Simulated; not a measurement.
## Molecular dynamics of CH₆OSi

The input (input.yaml):

```yaml
crystal:
  periodic: [false, false, false]
  atoms:
    - { symbol: O, position_ang: [-1.275234, -0.21467, -1.104366] }
    - { symbol: C, position_ang: [-0.092151, 0.467086, -0.540013] }
    - { symbol: Si, position_ang: [0.516361, -0.505824, 0.970993] }
    - { symbol: H, position_ang: [-1.506598, 0.394386, -1.900969] }
    - { symbol: H, position_ang: [-0.330715, 1.511609, -0.238445] }
    - { symbol: H, position_ang: [0.728274, 0.543065, -1.288295] }
    - { symbol: H, position_ang: [-0.506925, -0.545876, 1.988534] }
    - { symbol: H, position_ang: [1.684469, 0.156712, 1.503496] }
    - { symbol: H, position_ang: [0.870919, -1.852889, 0.591865] }
basis:
  gaussian: { orbitals: STO-3G }
hamiltonian:
  xc: b3lyp
md:
  timestep: 0.5
  n_steps: 300
  ensemble: nve
  temperature: 300.0
  initial_velocities: maxwell_boltzmann
  seed: 894792
scf:
  lower_state_search: "off"
```

Launched with:

```bash
$ dft run input.yaml --threads 1 --pin off --max-ram 2048MiB --backend cpu --events-out ev --progress --plain --runs-dir out
```

It starts from a relaxed structure.

Output, in part (step lines, the closing report, with atoms numbered from 0):

```
md step     0: t =     0.00 fs  T =   300.0 K  F+E_penalty+E_count = -10926.25716028 eV  E_kin = 0.271446 eV  conserved = -10925.98571428 eV  (11 SCF iters)
md step     1: t =     0.50 fs  T =   294.7 K  F+E_penalty+E_count = -10926.25231040 eV  E_kin = 0.266633 eV  conserved = -10925.98567753 eV  (18 SCF iters)
md step     2: t =     1.00 fs  T =   279.6 K  F+E_penalty+E_count = -10926.23855377 eV  E_kin = 0.253000 eV  conserved = -10925.98555398 eV  (18 SCF iters)
md step     3: t =     1.50 fs  T =   257.0 K  F+E_penalty+E_count = -10926.21789061 eV  E_kin = 0.232519 eV  conserved = -10925.98537114 eV  (17 SCF iters)
md step     4: t =     2.00 fs  T =   230.0 K  F+E_penalty+E_count = -10926.19325092 eV  E_kin = 0.208081 eV  conserved = -10925.98517009 eV  (17 SCF iters)
md step     5: t =     2.50 fs  T =   202.1 K  F+E_penalty+E_count = -10926.16784447 eV  E_kin = 0.182850 eV  conserved = -10925.98499402 eV  (17 SCF iters)
md step     6: t =     3.00 fs  T =   176.4 K  F+E_penalty+E_count = -10926.14447575 eV  E_kin = 0.159599 eV  conserved = -10925.98487724 eV  (18 SCF iters)
md step     7: t =     3.50 fs  T =   154.9 K  F+E_penalty+E_count = -10926.12500442 eV  E_kin = 0.140169 eV  conserved = -10925.98483584 eV  (17 SCF iters)
[... lines left out ...]
md step   297: t =   148.50 fs  T =    87.5 K  F+E_penalty+E_count = -10926.06412017 eV  E_kin = 0.079127 eV  conserved = -10925.98499319 eV  (12 SCF iters)
md step   298: t =   149.00 fs  T =    87.8 K  F+E_penalty+E_count = -10926.06448055 eV  E_kin = 0.079463 eV  conserved = -10925.98501728 eV  (12 SCF iters)
md step   299: t =   149.50 fs  T =    89.7 K  F+E_penalty+E_count = -10926.06622700 eV  E_kin = 0.081187 eV  conserved = -10925.98503980 eV  (12 SCF iters)
md step   300: t =   150.00 fs  T =    92.8 K  F+E_penalty+E_count = -10926.06902672 eV  E_kin = 0.083982 eV  conserved = -10925.98504504 eV  (12 SCF iters)
Total energy: -10926.06919514 eV, -401.5256369656 hartree
Atom 0 at    -1.293385    -0.195983    -1.074669 Å, force     0.455389    -0.211515    -0.762733 eV/Å
Atom 1 at    -0.084603     0.485459    -0.557641 Å, force    -0.124227    -0.297297     0.845974 eV/Å
Atom 2 at     0.507237    -0.505198     0.968652 Å, force     0.719224    -0.790936    -0.364449 eV/Å
Atom 3 at    -1.285810     0.092189    -2.067865 Å, force    -0.138062    -0.016157     0.222616 eV/Å
Atom 4 at    -0.368777     1.537967    -0.362125 Å, force     0.402118     0.236733     0.339231 eV/Å
Atom 5 at     0.826587     0.505375    -1.199989 Å, force    -0.533542    -0.063254    -0.510109 eV/Å
Atom 6 at    -0.420024    -0.747968     2.026245 Å, force    -0.557646     0.179482     0.155711 eV/Å
Atom 7 at     1.666888     0.113383     1.549292 Å, force     0.109231     0.316830     0.030928 eV/Å
Atom 8 at     0.972926    -1.826903     0.514540 Å, force    -0.332485     0.646115     0.042832 eV/Å
Dipole moment:     0.133921     0.189511    -0.178141 e Å
```

The steps, from the saved trajectory:

| time (fs) | T (K) | potential energy less start (eV) | conserved less start (meV/atom) |
| --- | --- | --- | --- |
| 0.0 | 300 | 0.000 | 0.00 |
| 5.0 | 118 | 0.166 | 0.08 |
| 10.0 | 163 | 0.125 | 0.05 |
| 15.0 | 137 | 0.148 | 0.08 |
| 20.0 | 140 | 0.145 | 0.05 |
| 25.0 | 132 | 0.152 | 0.06 |
| 30.0 | 158 | 0.128 | 0.04 |
| 35.0 | 93 | 0.188 | 0.09 |
| 40.0 | 132 | 0.153 | 0.08 |
| 45.0 | 144 | 0.142 | 0.08 |
| 50.0 | 188 | 0.102 | 0.06 |
| 55.0 | 180 | 0.109 | 0.06 |
| 60.0 | 153 | 0.133 | 0.09 |
| 65.0 | 180 | 0.109 | 0.08 |
| 70.0 | 63 | 0.216 | 0.12 |
| 75.0 | 150 | 0.136 | 0.07 |
| 80.0 | 150 | 0.136 | 0.07 |
| 85.0 | 95 | 0.186 | 0.08 |
| 90.0 | 136 | 0.149 | 0.08 |
| 95.0 | 94 | 0.187 | 0.10 |
| 100.0 | 125 | 0.159 | 0.09 |
| 105.0 | 219 | 0.074 | 0.04 |
| 110.0 | 144 | 0.141 | 0.07 |
| 115.0 | 193 | 0.097 | 0.05 |
| 120.0 | 150 | 0.136 | 0.08 |
| 125.0 | 147 | 0.139 | 0.07 |
| 130.0 | 176 | 0.112 | 0.04 |
| 135.0 | 114 | 0.169 | 0.06 |
| 140.0 | 165 | 0.123 | 0.05 |
| 145.0 | 126 | 0.158 | 0.07 |
| 150.0 | 93 | 0.188 | 0.07 |

All steps were run. The conserved energy stayed within 0.12 meV per atom of its start (net change 0.074 meV per atom), so the integration is sound. The temperature averaged 0.48 of the 300 K drawn at the start: a run that starts near a minimum puts about half its kinetic energy into the potential. A run of 0.15 ps of so small a system gives no equilibrium averages. Limits of this set-up: minimal basis.

The same pairs are bonded in the first frame and the last. Pairs count as bonded within 1.25 times the sum of covalent radii (0.12 Å more for H–H).

Last frame:

```xyz
9
Properties=species:S:1:pos:R:3
O -1.293 -0.196 -1.075
C -0.085 0.485 -0.558
Si 0.507 -0.505 0.969
H -1.286 0.092 -2.068
H -0.369 1.538 -0.362
H 0.827 0.505 -1.200
H -0.420 -0.748 2.026
H 1.667 0.113 1.549
H 0.973 -1.827 0.514
```

The run took 4.1 min on 1 thread of Arm Neoverse V1, on a shared host, peak memory 0.071 GiB.
